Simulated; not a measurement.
GeSe (Pnma, No. 62), treated with PBE-D3(BJ) (plane waves, PAW).

Rigid layers of the crystal as relaxed at this level are moved apart, starting from the relaxed spacing:

```
run  k mesh  layer repeat (Å)  energy against free layers (meV/Å²)  gap on the mesh (eV)
---  ------  ----------------  -----------------------------------  --------------------
1     8×8×4             5.428                               -34.88                 0.800
2     8×8×4             5.628                               -34.01                 0.672
3     8×8×4             6.028                               -26.87                 0.562
4     8×8×4             6.628                               -16.05                 0.599
5     8×8×2             8.628                                -1.42                 0.976
```

The lowest energy of these points lies at a layer repeat of 5.43 Å, the relaxed spacing from which the scan starts. No shorter spacing was run. At 5.43 Å a compressive stress of 0.85 GPa remains across the layers, and at 5.63 Å the stress is tensile, so the minimum of the curve lies between these two points.

Spin–orbit coupling is not included.

Note: a distance lies near a switch of the dispersion term, which can move the cell.
